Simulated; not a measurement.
A nudged elastic band was laid between two geometries of CH6OSi (9 atoms, charge 0, multiplicity 1).

All numbers below come from RKS PBE-D4/def2-SVP.

- movable images: 7
- climbing image: yes
- spring: 5.0 eV/Å²
- optimiser: quadratic models (default)
- start path: through a guess of the saddle point
- force threshold: 0.05 eV/Å
- iteration limit: 60
- end points: relaxed

Initial state:

```xyz
9
Properties=species:S:1:pos:R:3
Si 0.382 0.023 -0.039
O 0.744 -0.270 1.575
C -0.259 -0.402 2.562
H -0.960 -1.244 2.346
H 0.230 -0.608 3.537
H -0.868 0.527 2.675
H 1.697 0.094 -0.753
H -0.370 1.322 -0.204
H -0.465 -1.085 -0.618
```

Final state:

```xyz
9
Properties=species:S:1:pos:R:3
Si 0.189 0.306 -0.671
O 0.863 -0.029 1.224
C -0.045 -0.400 2.282
H -0.539 -1.369 2.064
H 0.500 -0.439 3.248
H -0.811 0.395 2.313
H 1.604 -0.663 1.169
H -0.762 1.375 -0.079
H -0.869 -0.818 -0.473
```

**Question.** What changes between the two ends?

**Answer.** Bonds broken: Si1–H7. Bonds formed: O2–H7.

**Question.** What energy profile does the band end with?

**Answer.** It converged. The highest image is number 5 of 0 to 8, 2.80 eV above the first end and 0.71 eV above the last; the last end lies 2.09 eV above the first. Beside the main top the profile has a ripple of under 15 meV (maxima at images 1, 5), which may be a very shallow well or noise. Neighbouring images differ by up to 2.2 eV, so the band resolves the path poorly. A vibrational analysis at the climbing image gives one clearly imaginary mode, 1267i cm⁻¹: a first-order saddle point. The orbitals stay closed-shell, which can raise the energy where a bond breaks towards radicals; this wasn't checked here.

| image | path coordinate (Å) | energy (eV) | Si1–H7 (Å) | O2–H7 (Å) |
| --- | --- | --- | --- | --- |
| 0 | 0.00 | 0.00 | 1.50 | 2.54 |
| 1 | 0.90 | 0.04 | 1.50 | 2.57 |
| 2 | 1.79 | 0.04 | 1.51 | 2.65 |
| 3 | 2.69 | 0.04 | 1.51 | 2.64 |
| 4 | 3.59 | 0.55 | 1.49 | 2.21 |
| 5 | 4.49 | 2.80 | 1.65 | 1.29 |
| 6 | 5.19 | 2.18 | 2.32 | 0.98 |
| 7 | 5.89 | 2.11 | 2.50 | 0.98 |
| 8 | 6.59 | 2.09 | 2.52 | 0.98 |

**Question.** What is the geometry of the highest image?

**Answer.** 
```xyz
9
Properties=species:S:1:pos:R:3:forces:R:3
Si 0.164 0.013 -0.406 0.00 0.00 0.00
O 0.679 0.280 1.444 0.00 0.00 0.00
C -0.042 -0.455 2.435 0.00 0.00 0.00
H -0.134 -1.533 2.172 0.00 0.00 0.00
H 0.489 -0.368 3.405 0.00 0.00 0.00
H -1.066 -0.035 2.535 0.00 0.00 0.00
H 1.358 -0.451 0.632 0.00 0.00 0.00
H -0.069 1.433 -0.892 0.00 0.00 0.00
H -1.249 -0.528 -0.245 0.00 0.00 0.00
```

The run took 3.8 min on 1 thread of Arm Neoverse V1, on a shared host, peak memory 0.13 GiB.
